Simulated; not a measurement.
# Relaxing VCoB3

All numbers below come from an electronic-structure code, DFT PBE, scalar-relativistic, plane waves, PAW. Cutoff 420 eV, Γ-centred k mesh, Gaussian smearing, no spin polarisation in the final step.

VCoB3 was placed on the cubic perovskite structure type (Pm-3m, No. 221), with V in place of Sr, Co in place of Ti, B in place of O, at a guessed volume.

```
CELL_PARAMETERS angstrom
3.35035 0.00000 0.00000
0.00000 3.35035 0.00000
0.00000 0.00000 3.35035
ATOMIC_POSITIONS crystal
V 0.00000 0.00000 0.00000
Co 0.50000 0.50000 0.50000
B 0.00000 0.50000 0.50000
B 0.50000 0.00000 0.50000
B 0.50000 0.50000 0.00000
```

Cell and atoms relax at zero pressure; the relaxation can't lower the symmetry of the start. After a coarse first stage the cell is made exact in the group found at 0.06 Å.

Formation energies are uncorrected and refer to the elements' standard structures at the same level.

(1) What does it relax into?

(2) What are its volume, energy, density and gap?

## Answers

(1) It keeps Pm-3m (No. 221). The result still has the cubic perovskite structure. Conventional cell: a = 3.656 Å. Around V lie 12 B at 2.59 Å; Co is coordinated by 6 B at 1.83 Å; around B lie 2 Co at 1.83 Å.

```
V Co B
1.0
     3.65619    0.00000    0.00000
     0.00000    3.65619    0.00000
     0.00000    0.00000    3.65619
V Co B
1 1 3
Direct
  0.00000 0.00000 0.00000
  0.50000 0.50000 0.50000
  0.00000 0.50000 0.50000
  0.50000 0.00000 0.50000
  0.50000 0.50000 0.00000
```

(2) The volume per atom is 9.78 Å³. The density is 4.83 g/cm³. The energy over the elements is 0.75 eV/atom and the gap on the 10×10×10 mesh is 0 eV (a metal).

The final run used a 10×10×10 mesh on its 5-atom cell and 0.10 eV smearing. The k mesh leaves about 4 meV/atom of noise in metals. A later test with randomly moved atoms lowered the energy by 676 meV/atom on a coarse mesh, so it isn't stable against such moves and is likely a saddle point held by symmetry.

Cost: 6 runs of about 14 core-minutes in all, on Arm Neoverse N1 (shared hosts).